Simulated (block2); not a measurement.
# DMRG/STO-3G run of [CF3]− (SMILES F[C-](F)F)

Aim: the energy change on altering one bond length of [CF3]− at DMRG/STO-3G, from 2 runs. The job is set up through a Python script.

The results are computed with block2 0.5.4.

6 further runs of the same task are left out: 1 that didn't finish, 5 set aside as unsound or not needed.

## (1) Starting point

[CF3]−: 4 atoms, total charge -1, spin state singlet. SMILES: `F[C-](F)F`. The shape is that of a PBE0-D4/def2-TZVPD optimisation.

Bond lengths: F1–C2 1.420 Å, C2–F3 1.420 Å, C2–F4 1.420 Å. Angles: F1–C2–F3 100.0°, F1–C2–F4 100.0°, F3–C2–F4 100.0°.

## (2) A single-point energy at DMRG/STO-3G

File dmrg.py:

```python
import numpy as np
from pyscf import cc, dft, gto, mcscf, mp, scf
from pyblock2._pyscf.ao2mo import integrals as itg
from pyblock2.driver.core import DMRGDriver, SymmetryTypes

mol = gto.M(atom="""
F     -2.30943430     0.07332137     0.62720010
C     -0.12604473    -0.18991748    -0.90990313
F      1.26649445    -1.95473270     0.55501256
F      1.16917355     2.07132881    -0.27249851
""", basis="sto-3g", unit="bohr", charge=-1, verbose=4)
print("nao                      = %d" % (mol.nao))
mf = scf.RHF(mol)
mf.conv_tol = 1e-10
mf.max_cycle = 200
mf.kernel()
if not mf.converged:
    mf = mf.newton().run(mf.mo_coeff, mf.mo_occ)
print("reference energy         = %.10f" % (mf.e_tot))
# MP2, CCSD and CCSD(T) with the same frozen core
ref = mf
pt = mp.MP2(ref, frozen=4).run()
mycc = cc.CCSD(ref, frozen=4)
mycc.max_cycle = 150
mycc.kernel()
print(f"E(MP2)                   = {pt.e_tot:.10f}")
if mycc.converged:
    print("CCSD total energy        = %.10f" % (mycc.e_tot))
    print(f"E(CCSD(T))               = {mycc.e_tot + mycc.ccsd_t():.10f}")
    print("T1 diagnostic            = %.4f" % (mycc.get_t1_diagnostic()))
# a few density functionals on the same geometry and basis
ks = dft.RKS(mol, xc="lda,vwn5").set(conv_tol=1e-9, verbose=3).run()
if ks.converged:
    print(f"E(SVWN5)                 = {ks.e_tot:.8f}")
ks = dft.RKS(mol, xc="bhandhlyp").set(conv_tol=1e-9, verbose=3).run()
if ks.converged:
    print("E(BHLYP)                 = %.8f" % (ks.e_tot))
ks = dft.RKS(mol, xc="b3lyp").set(conv_tol=1e-9, verbose=3).run()
if ks.converged:
    print(f"E(B3LYP)                 = {ks.e_tot:.8f}")
# natural orbitals of MP2 give a compact matrix product state
occ_no, mo = mcscf.addons.make_natural_orbitals(mp.MP2(mf, frozen=4).run())
mf.mo_coeff = mo
ncas, n_elec, spin, ecore, h1e, g2e, orb_sym = itg.get_rhf_integrals(mf, ncore=4, ncas=16, pg_symm=False, g2e_symm=1)
dmrg = DMRGDriver(scratch="./tmp", symm_type=SymmetryTypes.SU2, stack_mem=1500 << 20, n_threads=1)
# order the orbitals along the chain
idx = dmrg.orbital_reordering(h1e, g2e, method="fiedler")
print("orbital order:", idx.tolist())
h1e = h1e[np.ix_(idx, idx)]
g2e = g2e[np.ix_(idx, idx, idx, idx)]
orb_sym = np.array(orb_sym)[idx]
dmrg.initialize_system(n_sites=ncas, n_elec=n_elec, spin=spin, orb_sym=orb_sym)
mpo = dmrg.get_qc_mpo(h1e=h1e, g2e=g2e, ecore=ecore, iprint=1)
occs = np.array([1.8] * 13 + [0.2] * 3)[idx]
psi = dmrg.get_random_mps(tag="GS", bond_dim=200, nroots=1, occs=occs)
bond_dims = [200] * 4 + [300] * 3 + [400] * 3
noises = [0.0001] * 4 + [0.0001] * 3 + [1e-05] * 3 + [0]
thrds = [1e-08] * 10
e = dmrg.dmrg(mpo, psi, n_sweeps=16, tol=1e-06, bond_dims=bond_dims, noises=noises, thrds=thrds, iprint=1)
ms, dws, es = dmrg.get_dmrg_results()
print("DW                       = %.3e" % (dws[-1]))
print(f"E(final)                 = {e:.10f}")
dm1 = dmrg.get_1pdm(psi)
print("occupation numbers       =", np.round(np.linalg.eigvalsh(dm1)[::-1], 5).tolist())
c_act = mf.mo_coeff[:, 4:20][:, idx]
dm_ao = c_act @ dm1 @ c_act.T + 2 * mf.mo_coeff[:, :4] @ mf.mo_coeff[:, :4].T
print("dipole / D               =", np.round(scf.hf.dip_moment(mol, dm_ao, verbose=0), 4).tolist())
print(f"largest bipartite entropy = {max(dmrg.get_bipartite_entanglement(psi)):.4f}")
csf, coef = dmrg.get_csf_coefficients(psi, cutoff=0.1, iprint=1)
print("leading coefficient squared = %.4f" % (np.max(np.abs(coef)) ** 2))
# FCI check
ci = mcscf.CASCI(mf, 16, (13, 13))
ci.fix_spin_(ss=0)
ci.fcisolver.conv_tol = 1e-10
ci.fcisolver.max_cycle = 200
ci.kernel()
print("exact diagonalisation    = %.10f" % (ci.e_tot))
```

Run with:

```
python dmrg.py
```

Standard output:

```text
[INPUT] verbose = 4
[INPUT] num. atoms = 4
[INPUT] num. electrons = 34
[INPUT] charge = -1
[INPUT] spin (= nelec alpha-beta = 2S) = 0
[INPUT] symmetry False subgroup None
[INPUT] Mole.unit = bohr
[INPUT] Symbol           X                Y                Z      unit          X                Y                Z       unit  Magmom
[INPUT]  1 F     -1.222100001677   0.038799998077   0.331899999607 AA   -2.309434300000   0.073321370000   0.627200100000 Bohr   0.0
[INPUT]  2 C     -0.066699998673  -0.100500002371  -0.481500000541 AA   -0.126044730000  -0.189917480000  -0.909903130000 Bohr   0.0
[INPUT]  3 F      0.670200000697  -1.034399998280   0.293699998526 AA    1.266494450000  -1.954732700000   0.555012560000 Bohr   0.0
[INPUT]  4 F      0.618699998270   1.096100002574  -0.144200001502 AA    1.169173550000   2.071328810000  -0.272498510000 Bohr   0.0

nuclear repulsion = 119.483227601081
number of shells = 12
number of NR pGTOs = 60
number of NR cGTOs = 20
basis = sto-3g
ecp = {}
CPU time:         0.77
nao                      = 20

[... 39 lines left out ...]
converged SCF energy = -331.316349577864
reference energy         = -331.3163495779
[... 22 lines left out ...]
Init t2, MP2 energy = -331.39094930543  E_corr(MP2) -0.0745997275667794
[... 11 lines left out ...]
CCSD converged
[... 2 lines left out ...]
CCSD total energy        = -331.4134373072
[... 12 lines left out ...]
converged SCF energy = -330.285068918991
[... 10 lines left out ...]
converged SCF energy = -332.523248841854
[... 10 lines left out ...]
converged SCF energy = -332.57835047717
[... 11 lines left out ...]
integral symmetrize error =  0.0
integral cutoff error =  0.0
[... 51 lines left out ...]
Sweep =    9 | Direction = backward | Bond dimension =  400 | Noise =  1.00e-05 | Dav threshold =  1.00e-08
Time elapsed =    160.957 | E =    -331.4170981427 | DE = -1.47e-09 | DW = 2.28135e-10

Sweep =   10 | Direction =  forward | Bond dimension =  400 | Noise =  0.00e+00 | Dav threshold =  1.00e-07
Time elapsed =    179.957 | E =    -331.4170981427 | DE = 9.83e-12 | DW = 9.87115e-20

DW                       = 9.871e-20
E(final)                 = -331.4170981427
occupation numbers       = [1.99976, 1.99974, 1.99974, 1.99825, 1.99804, 1.99803, 1.99688, 1.99596, 1.99596, 1.98843, 1.96981, 1.9698, 1.96788, 0.04192, 0.0419, 0.03789]
dipole / D               = [0.1718, 0.2594, 1.2388]
largest bipartite entropy = 0.3532
mps center changed (temporarily)
DTRIE T =      0.002
Number of CSF =          1 (cutoff =       0.1)
Sum of weights of included CSF =    0.937750389166253

CSF          0 0020222222222222  =   -0.968375128329023
leading coefficient squared = 0.9378

******** <class 'pyscf.mcscf.casci.CASCI'> ********
CAS (13e+13e, 16o), ncore = 4, nvir = 0
natorb = False
canonicalization = True
sorting_mo_energy = False
max_memory 1800 MB (current use 877 MB)
******** <class 'pyscf.fci.addons.SpinPenaltyFCISolver'> ********
max. cycles = 200
conv_tol = 1e-10
davidson only = True
linear dependence = 1e-12
level shift = 0.001
max iter space = 12
max_memory 1800 MB
nroots = 1
pspace_size = 400
spin = None
Density matrix diagonal elements [1.99975344 1.9997404  1.99974041 1.99796944 1.99796832 1.99808399
 1.99688457 1.99529533 1.99529336 1.98679551 1.9686601  1.96975282
 1.96973838 0.04271429 0.04269723 0.03891242]
CASCI converged
CASCI E = -331.417098145805  E(CI) = -142.537292283143  S^2 = 0.0000000
exact diagonalisation    = -331.4170981458
```

It took 3.3 min on 1 thread of AMD EPYC 7R43 (Zen 3), shared host; peak memory 1.6 GiB.

## (3) The distorted shape: a single-point energy at DMRG/STO-3G

File job.py:

```python
import numpy as np
from pyscf import cc, dft, gto, mp, scf
from pyblock2._pyscf.ao2mo import integrals as itg
from pyblock2.driver.core import DMRGDriver, SymmetryTypes

mol = gto.M(atom="""
F     -2.51832651     0.33805689     0.40745141
C     -0.33493695     0.07481804    -1.12965182
F      1.26649445    -1.95473270     0.55501256
F      0.96028134     2.33606432    -0.49224720
""", basis="sto-3g", unit="bohr", charge=-1, spin=0, verbose=3, max_memory=2000)
print("nao: %d" % (mol.nao))
mf = scf.UHF(mol)
mf.conv_tol = 1e-10
mf.max_cycle = 200
mf.kernel()
if not mf.converged:
    mf = mf.newton().run(mf.mo_coeff, mf.mo_occ)
for _ in range(5):
    mo, _, ok, _ = mf.stability(return_status=True)
    if ok:
        break
    mf.kernel(mf.make_rdm1(mo, mf.mo_occ))
print(f"SCF energy: {mf.e_tot:.10f}")
print("<S^2> of the reference: %.4f" % (mf.spin_square()[0]))
ref = mf
pt = mp.MP2(ref, frozen=4).run()
mycc = cc.CCSD(ref, frozen=4)
mycc.max_cycle = 150
mycc.kernel()
print(f"MP2 total energy: {pt.e_tot:.10f}")
if mycc.converged:
    print(f"E(CCSD): {mycc.e_tot:.10f}")
    print(f"E(CCSD(T)): {mycc.e_tot + mycc.ccsd_t():.10f}")
ks = dft.UKS(mol, xc="lda,vwn5").set(conv_tol=1e-9, verbose=3).run(mf.make_rdm1())
if ks.converged:
    print(f"E(SVWN5): {ks.e_tot:.8f}")
ks = dft.UKS(mol, xc="bhandhlyp").set(conv_tol=1e-9, verbose=3).run(mf.make_rdm1())
if ks.converged:
    print("E(BHLYP): %.8f" % (ks.e_tot))
ks = dft.UKS(mol, xc="b3lyp").set(conv_tol=1e-9, verbose=3).run(mf.make_rdm1())
if ks.converged:
    print(f"E(B3LYP): {ks.e_tot:.8f}")
ncas, n_elec, spin, ecore, h1e, g2e, orb_sym = itg.get_uhf_integrals(mf, ncore=4, ncas=16, pg_symm=False, g2e_symm=8)
dmrg = DMRGDriver(scratch="./tmp", symm_type=SymmetryTypes.SZ, stack_mem=1500 << 20, n_threads=1)
dmrg.initialize_system(n_sites=ncas, n_elec=n_elec, spin=spin, orb_sym=orb_sym)
mpo = dmrg.get_qc_mpo(h1e=h1e, g2e=g2e, ecore=ecore, iprint=0)
psi = dmrg.get_random_mps(tag="GS", bond_dim=75, nroots=1)
bond_dims = [75] * 3 + [112] * 3 + [150] * 3
noises = [0.0001] * 3 + [0.0001] * 3 + [1e-05] * 3 + [0]
thrds = [1e-08] * 9
e = dmrg.dmrg(mpo, psi, n_sweeps=15, tol=1e-07, bond_dims=bond_dims, noises=noises, thrds=thrds, iprint=1)
ms, dws, es = dmrg.get_dmrg_results()
print("DW: %.3e" % (dws[-1]))
print("total energy: %.10f" % (e))
dm1 = dmrg.get_1pdm(psi)
print("occupation numbers:", np.round(np.concatenate([np.linalg.eigvalsh(x)[::-1] for x in dm1]), 5).tolist())
print("single-orbital entropies:", np.round(dmrg.get_orbital_entropies(psi, orb_type=1), 4).tolist())
print(f"max block entropy: {max(dmrg.get_bipartite_entanglement(psi)):.4f}")
```

Run with:

```
python job.py
```

Standard output:

```text
nao: 20
converged SCF energy = -331.290245946632  <S^2> = 8.4231289e-11  2S+1 = 1
<class 'pyscf.scf.uhf.UHF'> wavefunction is stable in the internal stability analysis
SCF energy: -331.2902459466
<S^2> of the reference: 0.0000
E(UMP2) = -331.375148503746  E_corr = -0.0849025571136757
E(SCS-UMP2) = -331.383717406531  E_corr = -0.0934714598990919
E(UCCSD) = -331.4020036591178  E_corr = -0.1117577124855113
MP2 total energy: -331.3751485037
E(CCSD): -331.4020036591
UCCSD(T) correction = -0.0036377040075954
E(CCSD(T)): -331.4056413631
converged SCF energy = -330.279010100682  <S^2> = -7.1054274e-15  2S+1 = 1
E(SVWN5): -330.27901010
converged SCF energy = -332.507984186269  <S^2> = 2.8776981e-13  2S+1 = 1
E(BHLYP): -332.50798419
converged SCF energy = -332.573348009663  <S^2> = 1.4210855e-14  2S+1 = 1
E(B3LYP): -332.57334801

Sweep =    0 | Direction =  forward | Bond dimension =   75 | Noise =  1.00e-04 | Dav threshold =  1.00e-08
Time elapsed =      6.074 | E =    -331.3730456754 | DW = 6.82067e-05

Sweep =    1 | Direction = backward | Bond dimension =   75 | Noise =  1.00e-04 | Dav threshold =  1.00e-08
Time elapsed =      9.917 | E =    -331.4029063753 | DE = -2.99e-02 | DW = 7.06661e-05

Sweep =    2 | Direction =  forward | Bond dimension =   75 | Noise =  1.00e-04 | Dav threshold =  1.00e-08
Time elapsed =     13.561 | E =    -331.4044141032 | DE = -1.51e-03 | DW = 9.71640e-05

Sweep =    3 | Direction = backward | Bond dimension =  112 | Noise =  1.00e-04 | Dav threshold =  1.00e-08
Time elapsed =     18.640 | E =    -331.4052821254 | DE = -8.68e-04 | DW = 1.86783e-05

Sweep =    4 | Direction =  forward | Bond dimension =  112 | Noise =  1.00e-04 | Dav threshold =  1.00e-08
Time elapsed =     24.731 | E =    -331.4055853438 | DE = -3.03e-04 | DW = 3.22834e-05

Sweep =    5 | Direction = backward | Bond dimension =  112 | Noise =  1.00e-04 | Dav threshold =  1.00e-08
Time elapsed =     30.812 | E =    -331.4055853442 | DE = -4.18e-10 | DW = 3.31410e-05

Sweep =    6 | Direction =  forward | Bond dimension =  150 | Noise =  1.00e-05 | Dav threshold =  1.00e-08
Time elapsed =     38.545 | E =    -331.4058304343 | DE = -2.45e-04 | DW = 4.86970e-06

Sweep =    7 | Direction = backward | Bond dimension =  150 | Noise =  1.00e-05 | Dav threshold =  1.00e-08
Time elapsed =     47.732 | E =    -331.4060696441 | DE = -2.39e-04 | DW = 1.26177e-05

Sweep =    8 | Direction =  forward | Bond dimension =  150 | Noise =  1.00e-05 | Dav threshold =  1.00e-08
Time elapsed =     56.123 | E =    -331.4061361555 | DE = -6.65e-05 | DW = 1.25014e-05

Sweep =    9 | Direction = backward | Bond dimension =  150 | Noise =  0.00e+00 | Dav threshold =  1.00e-08
Time elapsed =     66.259 | E =    -331.4061480727 | DE = -1.19e-05 | DW = 1.27416e-05

Sweep =   10 | Direction =  forward | Bond dimension =  150 | Noise =  0.00e+00 | Dav threshold =  1.00e-08
Time elapsed =     76.511 | E =    -331.4061654666 | DE = -1.74e-05 | DW = 1.29518e-05

Sweep =   11 | Direction = backward | Bond dimension =  150 | Noise =  0.00e+00 | Dav threshold =  1.00e-08
Time elapsed =     87.708 | E =    -331.4061658062 | DE = -3.40e-07 | DW = 1.29719e-05

Sweep =   12 | Direction =  forward | Bond dimension =  150 | Noise =  0.00e+00 | Dav threshold =  1.00e-08
Time elapsed =     97.436 | E =    -331.4061719573 | DE = -6.15e-06 | DW = 1.28014e-05

Sweep =   13 | Direction = backward | Bond dimension =  150 | Noise =  0.00e+00 | Dav threshold =  1.00e-08
Time elapsed =    107.381 | E =    -331.4061720423 | DE = -8.50e-08 | DW = 1.28139e-05

DW: 1.281e-05
total energy: -331.4061720423
occupation numbers: [0.99988, 0.99987, 0.99986, 0.99929, 0.99895, 0.99892, 0.9984, 0.9979, 0.99737, 0.99342, 0.9842, 0.98355, 0.96892, 0.03789, 0.02144, 0.02012, 0.99988, 0.99987, 0.99986, 0.99929, 0.99895, 0.99892, 0.9984, 0.9979, 0.99737, 0.99342, 0.9842, 0.98355, 0.96892, 0.03789, 0.02144, 0.02012]
single-orbital entropies: [0.0207, 0.0181, 0.015, 0.0793, 0.1074, 0.0898, 0.025, 0.025, 0.0565, 0.0596, 0.0382, 0.1386, 0.1759, 0.2336, 0.1783, 0.179]
max block entropy: 0.4692
```

Run time: 2 min. Hardware: 1 thread of AMD EPYC 7R43 (Zen 3), shared host; peak memory 0.5 GiB.

## (4) Summary of results

At DMRG/STO-3G, 4 core orbitals frozen:

```
                                                         quantity          value
                                 run 1, DMRG/STO-3G: total energy  -331.41710 Eh
               run 1, DMRG/STO-3G: T1 diagnostic of the CCSD step          0.008
                                    distorted shape: total energy  -331.40617 Eh
energy change with the C2–F3 bond stretched from 1.420 to 1.633 Å       0.297 eV
```

In words: With the C2–F3 bond stretched from 1.420 to 1.633 Å the energy rises by 0.30 eV (6.9 kcal/mol). The first shape isn't relaxed at this level, so the change isn't measured from a minimum. The minimal basis adds a large error of its own.
